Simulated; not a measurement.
Molecular dynamics of C5H10S

Input file:

```yaml
crystal:
  periodic: [false, false, false]
  atoms:
    - { symbol: C, position_ang: [0.137538, -1.782975, 1.033684] }
    - { symbol: C, position_ang: [0.229357, -0.946847, -0.272835] }
    - { symbol: C, position_ang: [0.208964, 0.602415, -0.004354] }
    - { symbol: C, position_ang: [0.453879, 1.383097, -1.338824] }
    - { symbol: C, position_ang: [-1.149548, 1.024553, 0.613569] }
    - { symbol: S, position_ang: [-1.377717, 1.707523, 2.066797] }
    - { symbol: H, position_ang: [0.162205, -2.864699, 0.804026] }
    - { symbol: H, position_ang: [-0.80156, -1.562453, 1.574491] }
    - { symbol: H, position_ang: [0.984848, -1.55014, 1.705483] }
    - { symbol: H, position_ang: [1.167386, -1.198762, -0.810223] }
    - { symbol: H, position_ang: [-0.615775, -1.206726, -0.943975] }
    - { symbol: H, position_ang: [1.024028, 0.848565, 0.710893] }
    - { symbol: H, position_ang: [0.479582, 2.473435, -1.154125] }
    - { symbol: H, position_ang: [1.418985, 1.079864, -1.787274] }
    - { symbol: H, position_ang: [-0.351904, 1.16983, -2.066189] }
    - { symbol: H, position_ang: [-1.993267, 0.80052, -0.086844] }
magnetization:
  spin_polarized: true
basis:
  gaussian: { orbitals: STO-3G }
hamiltonian:
  xc: pbe
  dispersion: d4
md:
  timestep: 1.0
  n_steps: 141
  ensemble: nvt_nose_hoover
  temperature: 1500.0
  initial_velocities: maxwell_boltzmann
  seed: 751864
  nose_hoover: { tau: 20.0, chain_length: 1 }
```

Command:

```bash
$ dft run input.yaml --threads 1 --pin off --max-ram 2048MiB --backend cpu --events-out ev --progress --plain --runs-dir out
```

It starts from a relaxed structure.

Output, in part (step lines, the closing report, with atoms numbered from 0):

```
md step     0: t =     0.00 fs  T =  1500.0 K  F+E_penalty+E_count = -15987.08056725 eV  E_kin = 2.714460 eV  conserved = -15984.36610727 eV  (38 SCF iters)
[... lines left out ...]
Total energy: -15986.00651861 eV, -587.4749038546 hartree
Atom 0 at     0.963061    -2.121338     0.013634 Å, force    -1.690694    -0.658663     0.746544 eV/Å
Atom 1 at    -0.238518    -1.129493     0.189203 Å, force    -0.789562     1.389702    -0.644272 eV/Å
Atom 2 at     0.060091     0.422765     0.366842 Å, force     1.963631    -0.300934    -1.310716 eV/Å
Atom 3 at     0.766844     0.954907    -1.031570 Å, force    -2.854145     2.936363     2.015469 eV/Å
Atom 4 at    -1.168654     1.298967     0.672235 Å, force    -1.400266     0.616707    -2.094885 eV/Å
Atom 5 at    -1.622011     2.102562     2.020355 Å, force     0.395673    -0.546102    -0.377331 eV/Å
Atom 6 at     1.546841    -2.126255    -0.925035 Å, force     0.143818     0.816716     0.158368 eV/Å
Atom 7 at     0.369848    -3.070608    -0.029541 Å, force     0.922122    -0.170174     0.350010 eV/Å
Atom 8 at     1.572762    -2.080737     0.950515 Å, force     0.111689    -0.275400    -0.722852 eV/Å
Atom 9 at    -0.906296    -1.129504    -0.709460 Å, force     0.175615    -0.617525     0.227625 eV/Å
Atom 10 at    -0.852884    -1.485852     1.053049 Å, force     0.262583     0.086633    -0.190038 eV/Å
Atom 11 at     0.811366     0.562852     1.151219 Å, force     0.393100    -0.062196     0.694476 eV/Å
Atom 12 at     0.896454     2.127370    -0.819886 Å, force     0.679186    -2.716288    -0.666837 eV/Å
Atom 13 at     1.713495     0.386050    -1.272006 Å, force    -0.992643     0.608781    -0.212614 eV/Å
Atom 14 at    -0.133956     0.983925    -1.757200 Å, force     1.954348    -0.803172     0.180954 eV/Å
Atom 15 at    -1.762411     1.438952    -0.352419 Å, force     0.725544    -0.304448     1.846099 eV/Å
Dipole moment:     0.097685    -0.163494    -0.156123 e Å
```

The steps, from the saved trajectory:

| time (fs) | T (K) | potential energy less start (eV) | conserved less start (meV/atom) |
| --- | --- | --- | --- |
| 0.0 | 1500 | 0.000 | 0.00 |
| 4.0 | 710 | 1.491 | 3.14 |
| 8.0 | 447 | 2.040 | 4.98 |
| 12.0 | 998 | 1.162 | 3.13 |
| 16.0 | 978 | 1.387 | 1.75 |
| 20.0 | 954 | 1.637 | 1.16 |
| 24.0 | 856 | 2.168 | 4.15 |
| 28.0 | 1011 | 2.300 | 4.95 |
| 32.0 | 1318 | 2.249 | 4.25 |
| 36.0 | 1411 | 2.679 | 5.30 |
| 40.0 | 1783 | 2.736 | 4.86 |
| 44.0 | 1615 | 3.872 | 7.39 |
| 48.0 | 1946 | 3.973 | 7.77 |
| 52.0 | 2620 | 3.609 | 6.44 |
| 56.0 | 2356 | 4.807 | 9.53 |
| 60.0 | 2911 | 4.189 | 7.00 |
| 64.0 | 2539 | 5.063 | 8.14 |
| 68.0 | 2593 | 4.842 | 8.28 |
| 72.0 | 3348 | 2.920 | 0.52 |
| 76.0 | 2079 | 4.658 | 6.39 |
| 80.0 | 1709 | 4.772 | 7.99 |
| 84.0 | 2395 | 2.712 | 7.52 |
| 88.0 | 1600 | 3.201 | 6.72 |
| 92.0 | 1461 | 2.751 | 4.57 |
| 96.0 | 1157 | 2.712 | 4.10 |
| 100.0 | 1195 | 2.196 | 4.35 |
| 104.0 | 1229 | 1.614 | 4.33 |
| 108.0 | 645 | 2.305 | 4.32 |
| 112.0 | 958 | 1.495 | 2.68 |
| 116.0 | 1080 | 0.996 | 1.57 |
| 120.0 | 591 | 1.758 | 2.67 |
| 124.0 | 764 | 1.389 | 3.09 |
| 128.0 | 774 | 1.346 | 3.39 |
| 132.0 | 661 | 1.560 | 2.54 |
| 136.0 | 844 | 1.292 | 1.68 |
| 140.0 | 1035 | 1.104 | 2.20 |

All steps were run. The conserved energy wandered by up to 14.2 meV per atom (net 2.0 meV per atom), which is poor conservation. The mean temperature of the second half is 15 % below the set value. A run of 0.14 ps of so small a system gives no equilibrium averages. Limits of this set-up: minimal basis.

The same pairs are bonded in the first frame and the last. Pairs count as bonded within 1.25 times the sum of covalent radii (0.12 Å more for H–H).

Last frame:

```xyz
16
Properties=species:S:1:pos:R:3
C 0.963 -2.121 0.014
C -0.238 -1.129 0.189
C 0.060 0.423 0.367
C 0.767 0.955 -1.032
C -1.169 1.299 0.672
S -1.622 2.103 2.020
H 1.547 -2.126 -0.925
H 0.370 -3.071 -0.029
H 1.573 -2.081 0.951
H -0.906 -1.129 -0.710
H -0.853 -1.486 1.053
H 0.811 0.563 1.151
H 0.896 2.127 -0.820
H 1.714 0.386 -1.272
H -0.134 0.984 -1.757
H -1.762 1.439 -0.352
```

The run took 13 min on 1 thread of Arm Neoverse V1, on a shared host, peak memory 0.13 GiB.
